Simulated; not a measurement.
Input file for the program: R-wB97X-V/def2-TZVPPD on H2S (SMILES S) with ghost functions, monomers drawn apart or pushed together. Files ending in .json are basis or fitting sets from the Basis Set Exchange.

Input:
```yaml
crystal:
  periodic: [false, false, false]
  atoms:
    - {symbol: S, position_ang: [-0.53773485, 0.67544427, 4.73479731]}
    - {symbol: H, position_ang: [-0.58578557, 1.27622213, 3.53556182]}
    - {symbol: H, position_ang: [0.78803387, 0.85938184, 4.83975596]}
basis:
  gaussian:
    orbitals: def2-TZVPPD.json
    ghost_atoms:
      - {symbol: N, position_ang: [0.40772971, -0.85728750, -0.59430610]}
      - {symbol: N, position_ang: [0.18693513, 0.07186987, -0.06743402]}
hamiltonian:
  xc: {name: wB97X-V}
scf: {lower_state_search: off}
```

Give the final energy of this run.

-399.3436 hartree.
